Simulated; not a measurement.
Reaction: C3H6 (prop-1-ene, SMILES C=CC) → C3H6 (SMILES C1CC1)
Each species at its own B3LYP-D3(BJ)/def2-TZVP minimum.

Property: isomerisation energy (enthalpy at 298 K, B3LYP-D3(BJ) rigid-rotor harmonic-oscillator terms), in kJ/mol. UHF or UKS for unpaired electrons; spin-orbit terms are left out. CBS(X,Y): correlation extrapolated as X^-3, Hartree-Fock from the larger set. A bracket is a step between two methods taken in the basis named. The functionals are non-relativistic, so their misses hold any scalar relativity. '+ core + X2C': CCSD(T) terms for core correlation (cc-pwCVTZ) and scalar relativity (cc-pVTZ-DK).

From measured enthalpies of formation at 298 K: 8.0 kcal/mol (Active Thermochemical Tables 1.112 (ions: stationary electron), as tabulated in the package chemicals). The calculations leave out spin-orbit terms.

**Question.** What does PBE/def2-TZVPD give here, and how do the other levels compare?

**Answer.** PBE gives 24.9 kJ/mol, 8.4 kJ/mol below it. Errors of the others: PBE0/def2-TZVPD -14.7; wB97M-V/def2-TZVPD -5.8; CCSD(T)/CBS(cc-pVTZ,cc-pVQZ) + core + X2C 0.6; CCSD(T)/CBS(cc-pVTZ,cc-pVQZ) + [CCSDT(Q) - CCSD(T)]/cc-pVDZ + core + X2C 1.3 kJ/mol. Nearer than PBE: wB97M-V/def2-TZVPD, CCSD(T)/CBS(cc-pVTZ,cc-pVQZ) + core + X2C, CCSD(T)/CBS(cc-pVTZ,cc-pVQZ) + [CCSDT(Q) - CCSD(T)]/cc-pVDZ + core + X2C.
